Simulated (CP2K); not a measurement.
# HF/3-21G run of C3H8O2 (2-methoxyethanol)

Aim: the vertical ionisation energy of C3H8O2 (2-methoxyethanol) at HF/3-21G, from 2 runs. 

The calculation is run with CP2K 2026.2.

3 further runs of the same task are left out: 3 that didn't finish.

**1. The molecule**

The species is C3H8O2 (13 atoms), meant as a singlet with charge 0. As SMILES, `COCCO`. The shape is that of a PBE0-D4/def2-TZVP optimisation. This is a higher conformer, about 14 kJ/mol above the lowest found by a separate search.

Bond lengths: C1–O2 1.400 Å, O2–C3 1.400 Å, C3–C4 1.514 Å, C4–O5 1.410 Å, C1–H6 1.090 Å, C1–H7 1.099 Å, C1–H8 1.099 Å, C3–H9 1.104 Å, C3–H10 1.100 Å, C4–H11 1.097 Å, C4–H12 1.092 Å, O5–H13 0.960 Å. Some angles: C1–O2–C3 112.6°, O2–C3–C4 108.4°, C3–C4–O5 111.7°, O2–C1–H6 107.6°, O2–C1–H7 111.5°, O2–C1–H8 111.5°, O2–C3–H9 110.5°, O2–C3–H10 111.2°, C4–C3–H9 109.9°, C4–C3–H10 109.6°.

**2. The energy at HF/3-21G**

molecule.xyz

```xyz
13

C      1.500200     1.121600     0.970800
O      0.162300     0.848100     0.662000
C      0.024000    -0.208700    -0.245700
C     -1.449900    -0.403900    -0.532700
O     -1.668200    -1.449700    -1.452500
H      1.513200     1.951300     1.677800
H      1.992500     0.253600     1.431600
H      2.070300     1.406800     0.075800
H      0.451300    -1.136400     0.173800
H      0.558800     0.001400    -1.184200
H     -1.986600    -0.567200     0.410500
H     -1.854700     0.501700    -0.988300
H     -1.427800    -2.279900    -1.033700
```

gas.inp

```
&GLOBAL
 PROJECT_NAME gas
 RUN_TYPE ENERGY
 PRINT_LEVEL MEDIUM
&END

&FORCE_EVAL
 METHOD QS
 &DFT
  BASIS_SET_FILE_NAME ./3_21g.basis
  POTENTIAL_FILE_NAME POTENTIAL
  &QS
   METHOD GAPW
   EPS_DEFAULT 1.0E-10
  &END
  &MGRID
   CUTOFF 280
   REL_CUTOFF 50
   NGRIDS 4
  &END
  &POISSON
   PERIODIC NONE
   POISSON_SOLVER MULTIPOLE
  &END
  &SCF
   SCF_GUESS ATOMIC
   EPS_SCF 1.0E-07
   MAX_SCF 80
   ADDED_MOS 5
   &DIAGONALIZATION
    ALGORITHM STANDARD
   &END
   &MIXING
    METHOD DIRECT_P_MIXING
    ALPHA 0.4
   &END
  &END
  &XC
   &XC_FUNCTIONAL NONE
   &END
   &HF
    FRACTION 1
    &SCREENING
     EPS_SCHWARZ 1.0E-10
    &END
    &MEMORY
     MAX_MEMORY 1050
    &END
   &END
  &END
  &PRINT
   &MOMENTS
    PERIODIC F
    REFERENCE COM
    MAX_MOMENT 1
   &END
   &MO ON
    ENERGIES T
    OCCUPATION_NUMBERS T
    NDIGITS 6
    &EACH
     QS_SCF 0
    &END
    ADD_LAST NUMERIC
   &END
   &LOWDIN ON
   &END
   &HIRSHFELD OFF
   &END
   &MO_MOLDEN ON
    NDIGITS 8
   &END
  &END
 &END
 &SUBSYS
  &CELL
   ABC 11.1 11.2 10.1
   PERIODIC NONE
  &END
  &TOPOLOGY
   COORD_FILE_NAME molecule.xyz
   COORD_FILE_FORMAT XYZ
   &CENTER_COORDINATES
   &END
  &END
  &KIND C
   BASIS_SET 3-21G
   POTENTIAL ALL
   LEBEDEV_GRID 194
   RADIAL_GRID 100
  &END
  &KIND O
   BASIS_SET 3-21G
   POTENTIAL ALL
   LEBEDEV_GRID 194
   RADIAL_GRID 100
  &END
  &KIND H
   BASIS_SET 3-21G
   POTENTIAL ALL
   LEBEDEV_GRID 194
   RADIAL_GRID 100
  &END
 &END
&END
```

On the command line:

```console
OMP_NUM_THREADS=1 cp2k.psmp -i gas.inp -o gas.out
```

What it wrote:

```text
CP2K| version string:                                       CP2K version 2026.2
 CP2K| Input file name                                                   gas.inp

 GLOBAL| Basis set file name                                       ./3_21g.basis
 GLOBAL| Potential file name                                           POTENTIAL
 GLOBAL| Coordinate file name                                       molecule.xyz
 GLOBAL| Method name                                                        CP2K
 GLOBAL| Project name                                                        gas
 GLOBAL| Run type                                                         ENERGY
 GLOBAL| FFT library                                                       FFTW3
 GLOBAL| Diagonalization library                                       ScaLAPACK
 GLOBAL| Global print level                                               MEDIUM
 GLOBAL| Total number of message passing processes                             1
 GLOBAL| Number of threads for this process                                    1
 GLOBAL| CPU model name                                 Intel(R) Xeon(R) 6975P-C

 CELL| Volume [angstrom^3]:                                          1255.632000
 CELL| Vector a [angstrom]:      11.100     0.000     0.000   |a| =    11.100000
 CELL| Vector b [angstrom]:       0.000    11.200     0.000   |b| =    11.200000
 CELL| Vector c [angstrom]:       0.000     0.000    10.100   |c| =    10.100000
 CELL| Angle (b,c), alpha [degree]:                                    90.000000
 CELL| Angle (a,c), beta  [degree]:                                    90.000000
 CELL| Angle (a,b), gamma [degree]:                                    90.000000
 CELL| Numerically orthorhombic:                                             YES
 CELL| Periodicity                                                          NONE

 GENERATE|  Preliminary Number of Bonds generated:                             0
 GENERATE|  Achieved consistency in connectivity generation.

 PW_GRID| Information for grid number                                          1
 PW_GRID| Cutoff [a.u.]                                                     25.4
 PW_GRID| spherical cutoff:                                                   NO
 PW_GRID|   Bounds   1              0      49                Points:          50
 PW_GRID|   Bounds   2              0      49                Points:          50
 PW_GRID|   Bounds   3              0      49                Points:          50
 PW_GRID| Volume element (a.u.^3)  0.6779E-01     Volume (a.u.^3)      8473.4248
 PW_GRID| Grid span                                                    HALFSPACE

 DFT| Spin restricted Kohn-Sham (RKS) calculation                            RKS
 DFT| Multiplicity                                                             1
 DFT| Number of spin states                                                    1
 DFT| Charge                                                                   0
 DFT| Self-interaction correction (SIC)                                       NO
 DFT| Cutoffs: density                                              1.000000E-10
 DFT|          gradient                                             1.000000E-10
 DFT|          tau                                                  1.000000E-10
 DFT|          cutoff_smoothing_range                               0.000000E+00
 DFT| XC density smoothing                                                  NONE
 DFT| XC derivatives                                                          PW

 FUNCTIONAL| NO EXCHANGE-CORRELATION FUNCTIONAL USED.

[... 203 lines left out ...]
  Step     Update method      Time    Convergence         Total energy    Change
[... 1 line left out ...]
  Decoupling Energy:                                               0.0000000106
[... 2 lines left out ...]
  Decoupling Energy:                                               0.0000989330
[... 1 line left out ...]
  Decoupling Energy:                                               0.0002055151
[... 1 line left out ...]
  Decoupling Energy:                                               0.0002654056
[... 1 line left out ...]
  Decoupling Energy:                                               0.0002927900
[... 1 line left out ...]
  Decoupling Energy:                                               0.0003028846
[... 1 line left out ...]
  Decoupling Energy:                                               0.0002907588
[... 1 line left out ...]
  Decoupling Energy:                                               0.0002897094
     8 DIIS/Diag.  0.90E-03    0.3     0.00095484      -266.4640634207 -2.56E-06
  Decoupling Energy:                                               0.0002911927
     9 DIIS/Diag.  0.11E-02    0.3     0.00060460      -266.4640631101  3.11E-07
  Decoupling Energy:                                               0.0002900367
    10 DIIS/Diag.  0.74E-04    0.3     0.00004850      -266.4640640931 -9.83E-07
  Decoupling Energy:                                               0.0002900918
    11 DIIS/Diag.  0.39E-04    0.3     0.00002490      -266.4640641077 -1.46E-08
  Decoupling Energy:                                               0.0002901113
    12 DIIS/Diag.  0.70E-05    0.3     0.00000455      -266.4640641090 -1.34E-09
  Decoupling Energy:                                               0.0002901129
    13 DIIS/Diag.  0.29E-05    0.3     0.00000216      -266.4640641091 -6.16E-11
  Decoupling Energy:                                               0.0002901143
    14 DIIS/Diag.  0.11E-05    0.3     0.00000106      -266.4640641091 -9.66E-12
  Decoupling Energy:                                               0.0002901147
    15 DIIS/Diag.  0.28E-06    0.3     0.00000020      -266.4640641091 -2.05E-12
  Decoupling Energy:                                               0.0002901147
    16 DIIS/Diag.  0.13E-06    0.3     0.00000005      -266.4640641091 -3.98E-13

  *** SCF run converged in    16 steps ***

  Electronic density on regular grids:        -31.7614185143       10.2385814857
  Core density on regular grids:                7.9999999994      -34.0000000006
  Hard and soft densities (Lebedev):          -44.7379555875      -34.4993607736
  Total Rho_soft + Rho1_hard - Rho1_soft      -42.0000133282
  Total charge density (r-space):             -34.0000133288
  Total Rho_soft + Rho0_soft (g-space):        -0.0000134105

  Overlap energy of the core charge distribution:               0.00000527475247
  Self energy of the core charge distribution:               -244.44227198384587
  Core Hamiltonian energy:                                    -29.57159077287234
  Hartree energy:                                              80.92981914021279
  Exchange-correlation energy:                                  0.00000000000000
  Hartree-Fock Exchange energy:                               -34.82074802149975

  GAPW| Exc from hard and soft atomic rho1:                     0.00000000000000
  GAPW| local Eh = 1 center integrals:                        -38.55927774584323

  Total energy:                                              -266.46406410909594

 MO| EIGENVALUES AND OCCUPATION NUMBERS
 MO|
 MO|  Index      Eigenvalue [a.u.]        Eigenvalue [eV]             Occupation
 MO|      1             -20.456854            -556.659320               2.000000
 MO|      2             -20.444775            -556.330614               2.000000
 MO|      3             -11.222224            -305.372240               2.000000
[... 22 lines of this table left out ...]
 MO|     26               0.335613               9.132507               0.000000
 MO| Sum:                                                              42.000000
 MO| E(Fermi):           -0.416135 a.u.        -11.323605 eV
 MO| Band gap:            0.671918 a.u.         18.283813 eV

 !-----------------------------------------------------------------------------!
                     Mulliken Population Analysis

 #  Atom  Element  Kind  Atomic population                           Net charge
       1     C        1          6.232419                             -0.232419
       2     O        2          8.669288                             -0.669288
       3     C        1          6.063989                             -0.063989
[... 9 lines of this table left out ...]
      13     H        3          0.626686                              0.373314
 # Total charge                             42.000000                 -0.000000

 !-----------------------------------------------------------------------------!

 LOWDIN POPULATION ANALYSIS

 #  Atom  Element  Kind  Atomic population                           Net charge
       1     C        1          6.038005                             -0.038005
       2     O        2          8.338687                             -0.338687
       3     C        1          5.986719                              0.013281
[... 9 lines of this table left out ...]
      13     H        3          0.758755                              0.241245
 # Total charge                             42.000000                 -0.000000

 ELECTRIC/MAGNETIC MOMENTS
  Reference Point [Bohr]              9.86568569     10.80902320      9.08763894
  Charges
    Electronic=    -42.00000000    Core=    42.00000000    Total=     0.00000000
  Dipoles are based on the traditional operator.
  Dipole moment [Debye]
    X=  0.2105891E+01 Y= -0.9091064E+00 Z=  0.1275199E+01  Total=      2.6243825

 ENERGY| Total FORCE_EVAL ( QS ) energy [hartree]           -266.464064109095943

 MEMORY| Estimated peak process memory [MiB]                                 725

 -------------------------------------------------------------------------------
 ----                             MULTIGRID INFO                            ----
 -------------------------------------------------------------------------------
 count for grid        1:           1787          cutoff [a.u.]          140.00
 count for grid        2:            470          cutoff [a.u.]           46.67
 count for grid        3:            180          cutoff [a.u.]           15.56
 count for grid        4:             12          cutoff [a.u.]            5.19
 total gridlevel count  :           2449

 -------------------------------------------------------------------------------
 -                                                                             -
 -                                T I M I N G                                  -
 -                                                                             -
 -------------------------------------------------------------------------------
 SUBROUTINE                       CALLS  ASD         SELF TIME        TOTAL TIME
                                MAXIMUM       AVERAGE  MAXIMUM  AVERAGE  MAXIMUM
 CP2K                                 1  1.0    0.023    0.023    5.389    5.389
 qs_energies                          1  2.0    0.000    0.000    5.094    5.094
 scf_env_do_scf                       1  3.0    0.000    0.000    4.889    4.889
 scf_env_do_scf_inner_loop           16  4.0    0.001    0.001    4.889    4.889
 qs_ks_update_qs_env                 16  5.0    0.000    0.000    3.584    3.584
 rebuild_ks_matrix                   16  6.0    0.000    0.000    3.583    3.583
 qs_ks_build_kohn_sham_matrix        16  7.0    0.002    0.002    3.583    3.583
 fft_wrap_pw1pw2                    182  9.3    0.001    0.001    2.581    2.581
 fft_wrap_pw1pw2_140                 83 10.1    0.070    0.070    2.351    2.351
 qs_rho_update_rho_low               17  5.0    0.000    0.000    1.396    1.396
 calculate_rho_elec                  17  6.0    0.057    0.057    1.390    1.390
 fft3d_s                            183 11.3    1.362    1.362    1.377    1.377
 density_rs2pw                       17  7.0    0.001    0.001    1.173    1.173
 sum_up_and_integrate                16  8.0    0.000    0.000    0.729    0.729
 integrate_v_rspace                  16  9.0    0.001    0.001    0.729    0.729
 -------------------------------------------------------------------------------

 -------------------------------------------------------------------------------
```

Wall time 6.3 s (1 thread of Intel Xeon 6975P-C (Granite Rapids), shared host); peak memory 0.7 GiB.

(Continued in part 2 of 2.)
